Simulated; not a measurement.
**Which method gave which barrier?**

Saddle point of C$_{2}$H$_{5}$ClO, closed shell (C₂H₅ClO (OCCCl) → C₂H₃Cl (C=CCl) + H₂O; bonds formed: O1–H8; bonds broken: O1–C2, C5–H8), PBE0-D4/def2-TZVP structure:

O1  (-0.172, -1.399, -0.534)
C2  (-0.010, 0.360, -0.626)
H3  (-1.022, 0.653, -0.889)
H4  (0.702, 0.395, -1.443)
C5  (0.480, 0.530, 0.694)
Cl6  (-0.652, 1.149, 1.894)
H7  (1.484, 0.903, 0.844)
H8  (0.284, -0.938, 0.458)
H9  (-1.096, -1.654, -0.398)
(Å)

Basis: def2-TZVPP, with def2-QZVPP for the basis limit; cores frozen in the correlated methods. B3LYP uses VWN-RPA correlation. Extrapolation: Hartree–Fock as exp(−7.88 √X), correlation as X^−2.97. Four methods, as single points on the PBE0-D4 structures, gave these electronic barriers from the start structure: 63.64, 70.49, 74.07, 90.93 kcal/mol.

The methods were, in alphabetical order, B3LYP-D4, CCSD(T), HF, PBE-D4. Which gave which? (Judge from chemistry; the calculation decides.)

The calculation gives: PBE-D4 63.64; B3LYP-D4 70.49; CCSD(T) 74.07; HF 90.93 kcal/mol. For comparison, CCSD(T) at an estimated basis limit (MP2 extrapolated from triple and quadruple zeta, plus CCSD(T) − MP2 in triple zeta) gives 73.65 kcal/mol.

No T1 diagnostic of these runs exceeds 0.017.

For scale, one of the runs: CCSD(T)/def2-TZVPP, 205 basis functions, launched by `dft run in.yaml --threads 4 --pin off --events-out ev --progress --plain --max-ram 9574MiB`. Hardware: 4 CPU threads of an Intel Xeon 6975P-C, shared host. Wall time 16 s; peak host memory 2.9 GiB.
